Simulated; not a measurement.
# One elementary step

Start structure (CH$_{6}$AlF, singlet), relaxed at PBE0-D4/def2-TZVP:

```json
{"atom": "Al1", "x (Å)": "-0.9957", "y (Å)": "-1.1323", "z (Å)": "0.1682"}
{"atom": "F2", "x (Å)": "-2.2047", "y (Å)": "-0.2939", "z (Å)": "-0.5953"}
{"atom": "H3", "x (Å)": "-0.0875", "y (Å)": "-2.0582", "z (Å)": "-0.7284"}
{"atom": "H4", "x (Å)": "-1.0234", "y (Å)": "-1.1382", "z (Å)": "1.7459"}
{"atom": "H5", "x (Å)": "-0.1102", "y (Å)": "0.9819", "z (Å)": "-0.6292"}
{"atom": "C6", "x (Å)": "0.8593", "y (Å)": "0.9127", "z (Å)": "-0.1245"}
{"atom": "H7", "x (Å)": "1.1255", "y (Å)": "1.9174", "z (Å)": "0.2025"}
{"atom": "H8", "x (Å)": "0.8324", "y (Å)": "0.2868", "z (Å)": "0.7757"}
{"atom": "H9", "x (Å)": "1.6043", "y (Å)": "0.5237", "z (Å)": "-0.8149"}
```

The step: AlH₂F ([F][AlH2]) + CH₄ → CH₅Al ([CH3][AlH2]) + HF (still joined by a long Al–F bond); bonds formed: Al1–C6, F2–H5; bonds broken: H5–C6; bonds weakened to dative contacts: Al1–F2. Computed with an electronic-structure code (basis: def2-TZVPP and def2-QZVPP); correlated methods freeze the cores. Extrapolation: Hartree–Fock as exp(−7.88 √X), correlation as X^−2.97. Energies below are by CCSD(T) at an estimated basis limit (MP2 extrapolated from triple and quadruple zeta, plus CCSD(T) − MP2 in triple zeta).

Task: What are the electronic barrier and the energy of the step, from the start structure to the end structure? (Judge from chemistry; the value comes from the calculation.)

Result: The calculation gives: Barrier 45.36 kcal/mol; step energy 41.13 kcal/mol (uphill); reverse barrier, their difference, 4.22 kcal/mol. Barrier and step energy count from the start structure, the reverse barrier from the end structure.

The saddle point: One imaginary mode of 434i cm⁻¹.
```csv
pair,start (Å),saddle (Å),end (Å)
Al1–C6,2.78,2.06,1.97
F2–H5,2.45,1.03,0.93
Al1–F2,1.66,1.96,2.13
H5–C6,1.10,1.63,2.50
```

Zero-point energy (harmonic, PBE0-D4): ZPE is 39.04 kcal/mol at the start and 37.07 kcal/mol at the saddle, so the barrier goes from 45.36 to 43.39 kcal/mol.

No T1 diagnostic of these runs exceeds 0.011.

Labels in which every atom is bracketed show which atoms are joined, not bond orders.

For scale, one of the runs: CCSD(T)/def2-TZVPP, 188 basis functions (an equivalent command: `dft run in.yaml --threads 2`). Hardware: 2 CPU threads, shared host. Wall time 26 s; peak host memory 2.1 GiB.
